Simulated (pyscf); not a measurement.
# Routes from HC≡N (SMILES C#N) + CH₄ (SMILES C)

Candidate steps break at most two bonds and form at most two. Each was searched with GFN2-xTB (tblite) first. PySCF, gas phase, ωB97X-D3(BJ)/def2-SVP geometries. Energies: ωB97M-D3(BJ)/def2-TZVP, kcal/mol, from the separated reactants, singlet surface; ΔG‡ with ideal gas, 1 atm, RRHO with modes under 100 cm⁻¹ raised to 100, one conformer, R ln 2 for chiral ones without a mode under 150 cm⁻¹.

```csv
products,type,ΔE‡,ΔE,ΔG‡ 298 K,ΔG‡ 900 K,ν‡ (cm⁻¹)
H₃C–CH=NH,addition across a multiple bond or ene-type step,95.0,-7.5,102.3,120.2,1320i
H₂C=N–CH₃,addition across a multiple bond or ene-type step,99.9,+1.6,107.4,125.4,1010i
```

Row 1: On the product side the descent ends in another geometry of the product (N–H or methyl orientation), not shown to be a minimum, 1.4 kcal/mol over the lowest minimum found and 105.4 kcal/mol under the saddle at ωB97X-D3(BJ)/def2-TZVP. Row 2: On the product side the descent ends with the methyl group turned out of its minimum (this molecule has only one conformer), 2.1 kcal/mol over the lowest minimum found and 100.4 kcal/mol under the saddle at ωB97X-D3(BJ)/def2-TZVP. 

Plain bond fissions and candidates not yet searched are not listed, and one of them may be faster. Each barrier is that of the saddle found; lower ones may exist. One closed-shell reference is unstable to symmetry breaking; treat the single-reference values with care.
